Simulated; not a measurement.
Geometry (Å), basis def2-TZVPP:
```xyz
5

C     -1.12170    -0.06478    -0.00322
S      0.70892     0.04094     0.00203
H     -1.49834    -0.72774    -0.79531
H     -1.51920    -0.45321     0.94541
H     -1.59500     0.91458    -0.16334
```

Output of a run of the program:

```
WARN dft: RAYON_NUM_THREADS=1 ignored (pool sized by the plan → 1); use --threads N
Functional definition: HF
integrals: 0.03 GiB planned
257 factors; integrals over basis functions are off by at most 1.3e0 eV
289 factors; integrals over basis functions are off by at most 7.3e-1 eV
mean field: 0.16 GiB planned
mean field evaluation 1: about -11894.6395 eV, gradient 1.8e1 eV
mean field evaluation 2: about -11895.5525 eV, gradient 9.7e0 eV
mean field evaluation 4: about -11895.7747 eV, gradient 4.3e-1 eV
mean field evaluation 8: about -11895.7759 eV, gradient 1.3e-6 eV
mean field -11895.77593682 eV, -437.1617024317 hartree, gradient 1.3e-6 eV, S^2 0.000000; 0 other end points of the search recorded, 0 dependent functions left out
6 core orbitals not correlated
reference -11895.77593682 eV, -437.1617024317 hartree; 7, 7 occupied and 102, 102 virtual orbitals, 289 factors
second order -9.97656083 eV of doubles, -0.00000000 eV of singles
Total energy: -11905.75249765 eV, -437.5283342799 hartree
```

Write an input that produces this run.

One answer among several that fit: 
```yaml
crystal:
  periodic: [false, false, false]
  atoms:
    - {symbol: C, position_ang: [-1.12170049, -0.06477832, -0.00321981]}
    - {symbol: S, position_ang: [0.70892160, 0.04094030, 0.00203494]}
    - {symbol: H, position_ang: [-1.49834475, -0.72773810, -0.79531264]}
    - {symbol: H, position_ang: [-1.51919535, -0.45321230, 0.94541316]}
    - {symbol: H, position_ang: [-1.59500260, 0.91457557, -0.16334069]}
basis:
  gaussian:
    orbitals: def2-TZVPP
    fitting: {mean_field: def2-universal-jkfit, correlation: def2-TZVPP-RIFIT.json}
total_charge: -1
magnetization: {spin_polarized: false}
correlation: {method: mp2, electrons: outside_noble_gas}
``` A basis named .json is the Basis Set Exchange file of that set.

Keys are those of the program.
